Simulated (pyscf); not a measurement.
## Concerted fragmentation: `[F][Re]([F])([F])([F])([F])[F]` [doublet] + `[H][H]` → `[F][Re]([F])([F])([F])[F]` [triplet] + `[FH]` + `[H]` [doublet]

Gas phase, doublet surface, charge 0. Bonds broken: Re1–F2, H8–H9. Bonds formed: F2–H9. Single points on ωB97X-D3(BJ)/def2-SVP structures (PySCF, gas phase).

Transition state (Å):

```xyz
9

Re    -0.4029    -0.3812    -0.1514
F     -1.2257     1.3299     0.6124
F     -1.9990    -1.2207     0.2706
F     -1.2855     0.2382    -1.6938
F      0.3232    -1.9210    -0.8806
F      1.0228     0.6645    -0.7026
F      0.3936    -0.8299     1.4428
H     -2.1497     1.8796    -1.1946
H     -1.8019     1.8038    -0.2598
```

One imaginary mode, 1781i cm⁻¹; descent along it reached the two sides named, in the forms told below.

```tsv
bond	change	reactant side (Å)	saddle	product side
Re1–F2	breaks	1.828	2.047	2.250
H8–H9	breaks	0.760	1.000	1.995
F2–H9	forms	2.8	1.148	0.942
```

Electronic energies relative to the separated reactants (kJ/mol):

| level | barrier | reaction energy | reverse barrier |
|---|---|---|---|
| ωB97X-D3(BJ)/def2-TZVP | 210.9 | +268.4 | -57.6 |
| PBE/def2-TZVP | 177.2 | +307.0 | -129.9 |
| r²SCAN/def2-TZVP | 189.1 | +311.5 | -122.4 |
| B3LYP-D3(BJ)/def2-TZVP | 188.3 | +285.3 | -97.1 |
| PBE0-D3(BJ)/def2-TZVP | 187.6 | +265.8 | -78.2 |
| M06-2X/def2-TZVP | 179.4 | +226.3 | -47.0 |
| ωB97M-D3(BJ)/def2-TZVP | 204.5 | +258.6 | -54.1 |
| HF/def2-TZVP | 102.1 | +83.9 | 18.2 |

With ωB97M-D3(BJ)/def2-TZVP energies and thermal terms (ideal gas, 1 atm, RRHO with modes under 100 cm⁻¹ raised to 100, one conformer, R ln 2 for chiral ones without a mode under 150 cm⁻¹), in kJ/mol:

```json
[
 {"T (K)": "298", "ΔH‡": "198.4", "ΔG‡": "231.6", "ΔH": "+254.5", "ΔG": "+209.1"},
 {"T (K)": "600", "ΔH‡": "196.3", "ΔG‡": "266.4", "ΔH": "+253.8", "ΔG": "+163.4"},
 {"T (K)": "900", "ΔH‡": "197.0", "ΔG‡": "301.3", "ΔH": "+252.8", "ΔG": "+118.4"},
 {"T (K)": "1200", "ΔH‡": "198.8", "ΔG‡": "335.9", "ΔH": "+251.7", "ΔG": "+73.8"}
]
```

On the product side the descent ends in an adduct with a F–Re contact, 90.1 kJ/mol under the separated species and 32.5 kJ/mol under the saddle at ωB97X-D3(BJ)/def2-TZVP. At ωB97X-D3(BJ)/def2-TZVP, PBE0-D3(BJ), M06-2X, ωB97M-D3(BJ) the saddle lies under the separated products, which points to a path from their complex (located at ωB97X-D3(BJ) alone), and parting the products costs more than the saddle. At PBE, r²SCAN, B3LYP-D3(BJ) this geometry lies under the product side: in single points on another level's saddle the reverse barrier vanishes, and the forward threshold there is about the reaction energy. What is counted as broken (F–Re) persists as a longer contact in the product adduct; parting that adduct is a step of its own. This saddle turned up in a search for another step; its sides and bond changes are read from the two ends of the descent. One saddle was located; it need not be the lowest between these sides. An unrestricted DFT solution here is markedly spin-contaminated. Open-shell species with a d-block atom are single-reference here; other states, and whether the spin sits on metal or ligand, were not checked. Elements past Kr carry the def2 core potentials, without spin-orbit coupling.
